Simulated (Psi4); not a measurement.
**UHF/cc-pVTZ-F12 run of CH2O (SMILES [CH2][O])**

Aim: the electrostatic solvation energy at fixed shape (ddPCM, n-heptane) of CH2O at UHF/cc-pVTZ-F12, from 2 runs. 

Program for the calculation: Psi4 1.11.

2 further runs of the same task are left out: 1 that didn't finish, 1 set aside as unsound or not needed.

## 1. Starting point

CH2O has 4 atoms, charge 0, and is taken as a triplet. As SMILES, `[CH2][O]`. The shape is that of a GFN2-xTB optimisation.

Bond lengths: C1–O2 1.274 Å, C1–H3 1.103 Å, C1–H4 1.103 Å. Angles: O2–C1–H3 116.8°, O2–C1–H4 116.8°, H3–C1–H4 107.0°.

## 2. A single-point energy at UHF/cc-pVTZ-F12

Contents of ch2o.json:

```json
{
  "schema_name": "qcschema_input",
  "schema_version": 1,
  "molecule": {
    "schema_name": "qcschema_molecule",
    "schema_version": 2,
    "symbols": ["C", "O", "H", "H"],
    "geometry": [0.10121373, -0.06232317, -0.40910681, 1.83518863, 1.27273054, 0.59564167, -1.79898148, 0.78835594, -0.51073628, -0.13742088, -1.99876332, 0.32420141],
    "molecular_charge": 0,
    "molecular_multiplicity": 3,
    "fix_symmetry": "c1",
    "fix_com": true,
    "fix_orientation": true
  },
  "driver": "energy",
  "model": {
    "method": "scf",
    "basis": "cc-pVTZ-F12"
  },
  "keywords": {
    "reference": "uhf",
    "scf_type": "pk"
  }
}
```

Launch:

```
$ psi4 --qcschema ch2o.json -n 1 --memory 1600MB
```

stdout:

```text
[...]
  Running in c1 symmetry.
[...]
  Nuclear repulsion =   30.166844006891012
[...]
  Multiplicity = 3
[...]
  Nalpha       = 9
  Nbeta        = 7
[...]
    Number of basis functions: 142
[...]
   @UHF iter   1:  -113.74521615848681   -7.42137e-01   2.14314e-03 ADIIS/DIIS
[...]
   @UHF iter  10:  -113.84415365705858   -3.82700e-07   7.20063e-07 DIIS
[...]
   @S^2 Observed:                2.018846888E+00
[...]
    Orbital Energies [Eh]
    ---------------------
    Alpha Occupied:
       1A    -20.663546     2A    -11.288673     3A     -1.482676
       4A     -0.919808     5A     -0.752783     6A     -0.698829
       7A     -0.663021     8A     -0.529357     9A     -0.361189
    Alpha Virtual:
      10A      0.058344    11A      0.069711    12A      0.071294
      13A      0.078630    14A      0.161097    15A      0.173667
      16A      0.182112    17A      0.216757    18A      0.218470
      19A      0.270496    20A      0.319364    21A      0.358227
      22A      0.388525    23A      0.447049    24A      0.470060
      25A      0.486003    26A      0.498604    27A      0.546931
[...]
  @UHF Final Energy:  -113.84415365705858
   => Energetics <=
    Nuclear Repulsion Energy =             30.1668440068910115
    One-Electron Energy =                -214.8783101282586756
    Two-Electron Energy =                  70.8673124643090802
    Total Energy =                       -113.8441536570585839
  UHF NO Occupations:
  HONO-2 :    7  A 1.9959086
  HONO-1 :    8  A 1.0000000
[...]
 Multipole Moments:
 ------------------------------------------------------------------------------------
     Multipole            Electronic (a.u.)      Nuclear  (a.u.)        Total (a.u.)
 ------------------------------------------------------------------------------------
 L = 1.  Multiply by 2.5417464519 to convert [e a0] to [Debye]
 Dipole X            :        -13.8250432           13.3523891           -0.4726542
 Dipole Y            :         -8.8605806            8.5974979           -0.2630827
 Dipole Z            :         -2.0612769            2.1239576            0.0626807
 Magnitude           :                                                    0.5445579
[...]
```

The result, in JSON:

```text
{
 "driver": "energy",
 "model": {
  "method": "scf",
  "basis": "cc-pVTZ-F12"
 },
 "success": true,
 "return_result": -113.84415365705858,
 "properties": {
  "calcinfo_nbasis": 142,
  "calcinfo_nmo": 142,
  "calcinfo_nalpha": 9,
  "calcinfo_nbeta": 7,
  "calcinfo_natom": 4,
  "nuclear_repulsion_energy": 30.16684400689101,
  "return_energy": -113.84415365705858,
  "scf_one_electron_energy": -214.87831012825868,
  "scf_two_electron_energy": 70.86731246430908,
  "scf_dipole_moment": [-0.4726541531012831, -0.2630826974896099, 0.06268070900113587],
  "scf_total_energy": -113.84415365705858,
  "scf_iterations": 10
 }
}
```

Run time: 6.9 s. Hardware: 1 thread of INTEL XEON PLATINUM 8581C at 2.30GHz (Emerald Rapids), shared host; peak memory 1 GiB.

## 3. A single-point energy at UHF/cc-pVTZ-F12 (ddPCM n-heptane)

Contents of calc.in:

```
memory 1600 MB

molecule {
  0 3
  C      0.053560    -0.032980    -0.216490
  O      0.971140     0.673500     0.315200
  H     -0.951980     0.417180    -0.270270
  H     -0.072720    -1.057700     0.171560
  units angstrom
  symmetry c1
  no_reorient
  no_com
}

set {
  basis cc-pVTZ-F12
  reference uhf
  scf_type pk
  ddx true
  ddx_model pcm
  ddx_solvent heptane
  ddx_radii_set bondi
}

energy_value, wavefunction = energy("scf", return_wfn=True)
```

Launch:

```
$ psi4 -i calc.in -o calc.out -n 1
```

calc.out:

```text
[...]
  Running in c1 symmetry.
[...]
  Nuclear repulsion =   30.166843978305472
[...]
  Multiplicity = 3
[...]
  Nalpha       = 9
  Nbeta        = 7
[...]
    Number of basis functions: 142
[...]
   @UHF iter   1:  -113.75055997080437   -7.47743e-01   2.09136e-03 DIIS/ADIIS
[...]
   @UHF iter  10:  -113.84521128205743   -3.69236e-07   7.34119e-07 DIIS
[...]
   @S^2 Observed:                2.018877443E+00
[...]
    Orbital Energies [Eh]
    ---------------------
    Alpha Occupied:
       1A    -20.663980     2A    -11.286784     3A     -1.482809
       4A     -0.918696     5A     -0.752536     6A     -0.698916
       7A     -0.663312     8A     -0.527666     9A     -0.360581
    Alpha Virtual:
      10A      0.034439    11A      0.077469    12A      0.101529
      13A      0.109917    14A      0.158668    15A      0.188686
      16A      0.193305    17A      0.221515    18A      0.261584
      19A      0.289568    20A      0.329403    21A      0.373467
      22A      0.395139    23A      0.446517    24A      0.474349
      25A      0.493445    26A      0.519761    27A      0.552921
[...]
  @UHF Final Energy:  -113.84521128205743
   => Energetics <=
    Nuclear Repulsion Energy =             30.1668439783054723
    One-Electron Energy =                -214.8941544763556806
    Two-Electron Energy =                  70.8832228779377260
    DD Solvation Energy =                 -0.0011236619449571
    Total Energy =                       -113.8452112820574342
  UHF NO Occupations:
  HONO-2 :    7  A 1.9959519
[...]
 Multipole Moments:
 ------------------------------------------------------------------------------------
     Multipole            Electronic (a.u.)      Nuclear  (a.u.)        Total (a.u.)
 ------------------------------------------------------------------------------------
 L = 1.  Multiply by 2.5417464519 to convert [e a0] to [Debye]
 Dipole X            :        -13.8642085           13.3523891           -0.5118194
 Dipole Y            :         -8.8821030            8.5974980           -0.2846050
 Dipole Z            :         -2.0553549            2.1239577            0.0686028
 Magnitude           :                                                    0.5896316
[...]
```

Run time: 11 s. Hardware: 1 thread of INTEL XEON PLATINUM 8581C at 2.30GHz (Emerald Rapids), shared host; peak memory 1 GiB.

## 4. Summary of results

At UHF/cc-pVTZ-F12:

| quantity | value |
| --- | --- |
| gas phase: total energy | -113.84415 Eh |
| gas phase: dipole moment | 1.38 D |
| gas phase: HOMO energy (highest over α and β) | -9.83 eV |
| gas phase: LUMO energy (lowest over α and β) | 1.59 eV |
| gas phase: ⟨S²⟩ | 2.019 |
| ddPCM, n-heptane: total energy | -113.84521 Eh |
| ddPCM, n-heptane: dipole moment | 1.50 D |
| ddPCM, n-heptane: HOMO energy (highest over α and β) | -9.81 eV |
| ddPCM, n-heptane: LUMO energy (lowest over α and β) | 0.90 eV |
| ddPCM, n-heptane: solvent term in the energy | -3.0 kJ/mol |
| ddPCM, n-heptane: ⟨S²⟩ | 2.019 |
| energy change from gas to solvent at fixed shape | -0.029 eV |

The solvent model (ddPCM, n-heptane) lowers the energy by 0.03 eV (−0.7 kcal/mol) at the same shape. It holds the electrostatic part alone, without cavity or dispersion terms.
